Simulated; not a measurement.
# Which isomer of CH6NSi− gives these data?

These gas-phase data were calculated for one isomer of CH6NSi− at BLYP-D3(BJ)/def2-SVPD (harmonic, unscaled wavenumbers; equilibrium rotational constants with average atomic masses):

```
rotational constants            : 20.5, 6.291, 5.261 GHz
all wavenumbers above 1500 cm⁻¹ : 3480, 3359, 3073, 2996, 1953, 1846
```

Candidates:

(1) `[CH2-][SiH2]N`, a singlet
(2) `C[SiH2][NH-]`, a singlet

**Question.** Assign the data to one candidate and say why.

**Answer.** Candidate (1). 2 modes lie between 3250 and 3800 cm⁻¹, one for each N–H bond, while (2) has 1.

The same quantities for all candidates:

|  | rotational constants (GHz) | wavenumbers above 1500 cm⁻¹ | E above the lowest, BLYP-D3(BJ)/def2-SVPD (kcal/mol) |
| --- | --- | --- | --- |
| (1) | 20.5, 6.291, 5.261 | 3480, 3359, 3073, 2996, 1953, 1846 | 12.5 |
| (2) | 19.45, 6.47, 5.308 | 3411, 2997, 2989, 2915, 1855, 1789 | 0.0 |

Harmonic stretches to hydrogen usually lie a few per cent above observed fundamentals. Each candidate is one conformer. Programs: an electronic-structure code.

Run times: 4 timed runs behind this (inputs of 9 atoms) needed 5.4 to 38 s of wall time each, on 2 threads of Arm Neoverse V2. Launch command: `dft run input.yaml --threads 2 --pin off --max-ram 4350MiB --events-out events.jsonl --progress --plain --runs-dir runs`. The hosts were shared, so the times are rough. The program was a development build.
